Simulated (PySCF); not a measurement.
**Assigning NMR signals**

Structure with atom numbers: `[CH3:1][CH:2]([CH3:3])[C:4]([NH2:5])=[O:6]`. Hydrogens are named by the atom that carries them. Ha(N5) is cis to the C=O or C=S heteroatom; Hb(N5) is trans to the C=O or C=S heteroatom.

Theoretical values (PySCF): GFN2-xTB structure, shielding tensors at PBE0/pcSseg-1 (GIAO). Non-relativistic, fast rotation and ring inversion assumed for equivalent nuclei, one computed conformer, no solvent model.

Referencing at the same level of theory: ¹³C (186.93 ppm), ¹H (31.72 ppm) vs TMS.

Q: Assign these signals to the numbered atoms. ¹³C{¹H} NMR (computed): δ 177.4, 38.0, 21.9.

A: 
| δ (ppm) | atoms | environment | reason |
| --- | --- | --- | --- |
| 177.4 | C4 | amide carbonyl carbon | it is a carbonyl in resonance with an O or N lone pair, the region of acids, esters and amides |
| 38.0 | C2 | sp3 CH α to a carbonyl | the adjacent C=O deshields it moderately |
| 21.9 | C1/C3 | methyl carbon | a saturated carbon with 1 carbon neighbour and no heteroatom attached |

Q: Assign these signals to the numbered atoms. ¹H NMR (400 MHz, computed): δ 4.70 (br, 1H), 4.46 (br, 1H), 1.98 (sept, 1H), 1.17 (d, 6H).

A: 
```tsv
δ (ppm)	atoms	environment	reason
4.70	Hb(N5)	hydrogen on an amide-type nitrogen	exchangeable; this is the value without hydrogen bonding to other molecules
4.46	Ha(N5)	hydrogen on an amide-type nitrogen	–
1.98	H(C2)	hydrogen on an sp3 CH α to a carbonyl	α to C=O
1.17	H(C1)/H(C3)	hydrogen on a methyl carbon	–
```

OH and NH positions are those of a molecule without intermolecular hydrogen bonds; in solution they move with solvent, concentration and temperature, and exchange usually removes their couplings. Rotation about the amide-type C–N bond is slow at room temperature, so the two groups on nitrogen are listed apart. Shifts are as computed. Against solution values, carbons near 30 ppm lie about +3 ppm off and those near 130 ppm about +5 ppm. Of 246 compounds with measured shifts, 49 miss one by over three times the rms of a fit or turn the order of signals round; such compounds aren't used in these exercises. The C=O carbon of an acid or of an amide with N–H lies up to 10 ppm further downfield in solution, through hydrogen bonding that the calculation lacks. Multiplicities follow the n + 1 count of equivalent neighbours, as no J values were calculated; m marks all less simple cases, F and P coupling included.

Timing: the PBE0/pcSseg-1 NMR shielding run behind this (15 atoms in its input) took 15 s of wall time on one thread of Intel Xeon at 2.3 GHz, with a peak memory of 0.77 GiB. The host was shared, so the time is rough.
